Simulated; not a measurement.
We consider wurtzite MgTe, described by PBEsol-D3(BJ) (plane waves, PAW).

Settings: plane-wave cutoff 520 eV, 12×12×6 k mesh (along the axes of the cell as run), Fermi–Dirac smearing 0.01 eV, scalar-relativistic PAW data made under PBE.

The cell is scaled about its equilibrium volume (c/a stays at 1.626):

Shape and atoms are relaxed at each volume.

| V (Å³/atom) | P (GPa) | direct gap at Γ (eV) |
|---|---|---|
| 30.851 | 1.75 | 2.751 |
| 31.494 | 0.83 | 2.655 |
| 32.136 | 0.00 | 2.562 |
| 32.779 | -0.75 | 2.472 |
| 33.422 | -1.43 | 2.386 |

A straight line through the gaps at Γ against ln V gives a volume deformation potential dE_g(Γ)/d ln V of -4.6 eV: the gap at Γ widens under compression.

Note: the bulk modulus comes from volumes at which shape and atoms were relaxed.

Spin–orbit coupling is not included; with these elements it can move the gap by several tenths of an eV or more.
